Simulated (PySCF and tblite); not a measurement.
Results of a calculation; reference values are marked as such.
C₄H₁₀O, numbered as in [CH3:1][CH2:2][CH2:3][CH2:4][OH:5]. Conformer-averaged GIAO shifts at 298.15 K against TMS at the same level, unscaled (PySCF, tblite), from 4 protocols:

A: shieldings PBE0/pcSseg-1 (IEF-PCM, chloroform); weights B3LYP-D3(BJ)/def2-TZVP (IEF-PCM, chloroform) // GFN2-xTB; 10 conformers.
B: shieldings wB97X-D/pcSseg-1 (IEF-PCM, chloroform); weights PBE0-D3(BJ)/def2-TZVP (IEF-PCM, chloroform) // GFN2-xTB; 6 conformers.
C: shieldings wB97X-D/pcSseg-1 (IEF-PCM, chloroform); weights PBE0-D3(BJ)/def2-TZVP (IEF-PCM, chloroform) // PBE0-D3(BJ)/def2-SVP; 8 conformers.
D: shieldings PBE0/pcSseg-1; weights PBE0-D3(BJ)/def2-TZVP // PBE0-D3(BJ)/def2-SVP; 7 conformers.

```tsv
signal	measured (ppm)	A	B	C	D
H1	0.94	1.04	1.04	0.98	0.99
H2	1.39	1.36	1.31	1.20	1.23
H3	1.56	1.46	1.42	1.27	1.24
H4	3.64	3.96	3.88	3.57	3.58
```

Measured: Pretsch, Buehlmann, Badertscher, Structure Determination of Organic Compounds, 4th ed. (2009); solvent: not stated per compound (mostly CDCl3 or CCl4).

Task: Which protocol comes closest to experiment?

Result: For ¹H protocol A has the smallest mean absolute error, but the gap to the next is too small to matter.
```
nucleus                           ppm     A     B     C     D
     ¹H           mean absolute error  0.14  0.14  0.15  0.15
     ¹H  scatter about the mean error  0.16  0.15  0.12  0.14
```

For scale, the study of CCCCO took 6.3 min on 1 thread of Arm Neoverse V1, on a host shared with other jobs (rough), launched as `OMP_NUM_THREADS=1 python ens_run.py task.json out`.
